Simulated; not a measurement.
# Nudged elastic band run: BClH4O

Input file:

```yaml
crystal:
  periodic: [false, false, false]
  atoms:
    - { symbol: B, position_ang: [0.001375, 0.011154, 0.167932] }
    - { symbol: H, position_ang: [-0.37592, -0.777163, 0.995003] }
    - { symbol: Cl, position_ang: [1.71737, -0.368454, -0.464609] }
    - { symbol: H, position_ang: [-0.749505, 0.355837, -0.706786] }
    - { symbol: O, position_ang: [0.213952, 1.408296, 1.052257] }
    - { symbol: H, position_ang: [0.606325, 2.091663, 0.484278] }
    - { symbol: H, position_ang: [0.846303, 1.242867, 1.770324] }
basis:
  gaussian: { orbitals: def2-SVPD }
hamiltonian:
  xc: b3lyp
neb:
  order_check: false
  images: 7
  f_tol: 0.05
  max_iterations: 60
  final_atoms:
    - { symbol: B, position_ang: [0.20132319, 0.72075771, -0.48406052] }
    - { symbol: H, position_ang: [0.06935446, -0.83139856, 2.48812506] }
    - { symbol: Cl, position_ang: [1.67918946, -0.15843556, -0.97038404] }
    - { symbol: H, position_ang: [-0.86051968, 0.21092007, -0.67973929] }
    - { symbol: O, position_ang: [0.28088197, 1.92916809, 0.09147576] }
    - { symbol: H, position_ang: [1.17626998, 2.26860656, 0.21808468] }
    - { symbol: H, position_ang: [-0.28659938, -0.17541831, 2.63489735] }
  initial_path:
    images:
      - { positions_ang: [[0.001375, 0.011154, 0.167932], [-0.37592, -0.777163, 0.995003], [1.71737, -0.368454, -0.464609], [-0.749505, 0.355837, -0.706786], [0.213952, 1.408296, 1.052257], [0.606325, 2.091663, 0.484278], [0.846303, 1.242867, 1.770324]] }
      - { positions_ang: [[0.01229933, 0.00479425, 0.12314714], [-0.31030428, -0.57301925, 1.12616969], [1.72377323, -0.29025361, -0.54082474], [-0.79179375, 0.25954968, -0.70734576], [0.25214596, 1.45192347, 0.91631653], [0.71728585, 1.9598028, 0.67618379], [0.65649366, 1.15140266, 1.70475235]] }
      - { positions_ang: [[0.02322367, -0.00156551, 0.07836228], [-0.24468856, -0.3688755, 1.25733638], [1.73017646, -0.21205321, -0.61704048], [-0.83408251, 0.16326235, -0.70790552], [0.29033992, 1.49555095, 0.78037607], [0.8282467, 1.8279426, 0.86808958], [0.46668432, 1.05993831, 1.63918069]] }
      - { positions_ang: [[0.034148, -0.00792526, 0.03357741], [-0.17907284, -0.16473174, 1.38850307], [1.73657969, -0.13385282, -0.69325622], [-0.87637126, 0.06697503, -0.70846528], [0.32853389, 1.53917842, 0.6444356], [0.93920754, 1.69608241, 1.05999537], [0.27687498, 0.96847397, 1.57360904]] }
      - { positions_ang: [[0.04507234, -0.01428502, -0.01120745], [-0.11345712, 0.03941201, 1.51966976], [1.74298291, -0.05565242, -0.76947195], [-0.91866001, -0.02931229, -0.70902504], [0.36672785, 1.58280589, 0.50849513], [1.05016839, 1.56422221, 1.25190116], [0.08706564, 0.87700962, 1.50803739]] }
      - { positions_ang: [[0.08413505, 0.16947566, -0.12942072], [-0.06775422, -0.17829063, 1.76178359], [1.72703455, -0.08134821, -0.81969998], [-0.90412493, 0.0307458, -0.7017036], [0.34526638, 1.66939644, 0.40424029], [1.08169379, 1.7403183, 0.99344704], [-0.00635062, 0.61390264, 1.78975238]] }
      - { positions_ang: [[0.12319776, 0.35323634, -0.24763399], [-0.02205133, -0.39599327, 2.00389741], [1.71108619, -0.10704399, -0.869928], [-0.88958984, 0.09080389, -0.69438217], [0.32380491, 1.75598699, 0.29998544], [1.11321918, 1.91641438, 0.73499292], [-0.09976687, 0.35079566, 2.07146737]] }
      - { positions_ang: [[0.16226048, 0.53699703, -0.36584725], [0.02365156, -0.61369591, 2.24601124], [1.69513782, -0.13273978, -0.92015602], [-0.87505476, 0.15086198, -0.68706073], [0.30234344, 1.84257754, 0.1957306], [1.14474458, 2.09251047, 0.4765388], [-0.19318312, 0.08768868, 2.35318236]] }
      - { positions_ang: [[0.20132319, 0.72075771, -0.48406052], [0.06935446, -0.83139856, 2.48812506], [1.67918946, -0.15843556, -0.97038404], [-0.86051968, 0.21092007, -0.67973929], [0.28088197, 1.92916809, 0.09147576], [1.17626998, 2.26860656, 0.21808468], [-0.28659938, -0.17541831, 2.63489735]] }
```

Launched with:

```bash
$ dft run input.yaml --threads 2 --pin off --max-ram 3072MiB --backend cpu --events-out ev --progress --plain --runs-dir out
```

Output, in part (warnings, iteration lines, the closing report on the highest movable image, with atoms numbered from 0):

```
NEB end point (image 0): max|allowed force component| = 1.654e-2 eV/Å (the criterion of neb.relax_end_points is 1.000e-2)
NEB end point (image 8): max|allowed force component| = 2.820e-2 eV/Å (the criterion of neb.relax_end_points is 1.000e-2)
NEB iter   1: max|band force component| = 5.299e1 eV/Å  barrier→ = 7.9765 eV  barrier← = 8.7323 eV  Δτ_max = 0.2000 Å  (246 SCF iters)
NEB iter   2: max|band force component| = 1.360e1 eV/Å  barrier→ = 1.9464 eV  barrier← = 2.7021 eV  Δτ_max = 0.2000 Å  (247 SCF iters)
NEB iter   3: max|band force component| = 7.755e0 eV/Å  barrier→ = 1.3940 eV  barrier← = 2.1498 eV  Δτ_max = 0.2000 Å  (227 SCF iters)
NEB iter   4: max|band force component| = 3.243e0 eV/Å  barrier→ = 1.4486 eV  barrier← = 2.2044 eV  Δτ_max = 0.1952 Å  (229 SCF iters)
NEB iter   5: max|band force component| = 1.237e0 eV/Å  barrier→ = 1.2445 eV  barrier← = 2.0003 eV  Δτ_max = 0.0988 Å  (224 SCF iters)
NEB iter   6: max|band force component| = 1.066e0 eV/Å  barrier→ = 1.2170 eV  barrier← = 1.9728 eV  Δτ_max = 0.0888 Å  (210 SCF iters)
NEB iter   7: max|band force component| = 4.873e-1 eV/Å  barrier→ = 1.1803 eV  barrier← = 1.9361 eV  CI = image 4  Δτ_max = 0.0773 Å  (209 SCF iters)
NEB iter   8: max|band force component| = 2.512e-1 eV/Å  barrier→ = 1.1702 eV  barrier← = 1.9260 eV  CI = image 4  Δτ_max = 0.0896 Å  (212 SCF iters)
NEB iter   9: max|band force component| = 1.388e-1 eV/Å  barrier→ = 1.1690 eV  barrier← = 1.9248 eV  CI = image 4  Δτ_max = 0.0417 Å  (211 SCF iters)
NEB iter  10: max|band force component| = 3.576e-2 eV/Å  barrier→ = 1.1686 eV  barrier← = 1.9244 eV  CI = image 4  Δτ_max = 0.0000 Å  (410 SCF iters)
Total energy: -15305.99093015 eV, -562.4847919097 hartree
Atom 0 at     0.115876     0.274735     0.098691 Å, force     0.010452    -0.020362    -0.015182 eV/Å
Atom 1 at    -0.133781    -0.366861     1.263240 Å, force    -0.000141     0.002213     0.000888 eV/Å
Atom 2 at     1.699570    -0.348030    -0.543760 Å, force    -0.006224     0.000128     0.004287 eV/Å
Atom 3 at    -0.852632     0.155224    -0.593789 Å, force     0.001676     0.000725     0.001136 eV/Å
Atom 4 at     0.237415     1.672305     0.765801 Å, force    -0.002210     0.041110     0.012821 eV/Å
Atom 5 at     1.165410     1.939344     0.839986 Å, force     0.004057    -0.001200    -0.011947 eV/Å
Atom 6 at     0.028043     0.637483     1.468230 Å, force    -0.007611    -0.022614     0.007997 eV/Å
Dipole moment:     0.000527     0.180245     0.412268 e Å
```

The run converged. A vibrational analysis at the climbing image gives one clearly imaginary mode, 1462i cm⁻¹: a first-order saddle point. The orbitals stay closed-shell, which can raise the energy where a bond breaks towards radicals; this wasn't checked here.

Final band (atoms are numbered from 1 in the order of the input):

| image | path coordinate (Å) | energy (eV) | B1–H2 (Å) | O5–H7 (Å) | H2–H7 (Å) |
| --- | --- | --- | --- | --- | --- |
| 0 | 0.00 | 0.00 | 1.20 | 0.97 | 2.49 |
| 1 | 0.58 | 0.02 | 1.20 | 0.97 | 2.35 |
| 2 | 1.16 | 0.05 | 1.21 | 0.97 | 2.40 |
| 3 | 1.74 | 0.30 | 1.22 | 0.98 | 1.70 |
| 4 | 2.32 | 1.17 | 1.35 | 1.27 | 1.04 |
| 5 | 2.92 | -0.02 | 1.84 | 1.88 | 0.77 |
| 6 | 3.53 | -0.61 | 2.39 | 2.39 | 0.76 |
| 7 | 4.13 | -0.74 | 2.87 | 2.88 | 0.76 |
| 8 | 4.74 | -0.76 | 3.36 | 3.35 | 0.76 |

Time of the run: 100 s on 2 threads of Arm Neoverse V2, with other jobs on the host, peak memory 0.22 GiB.
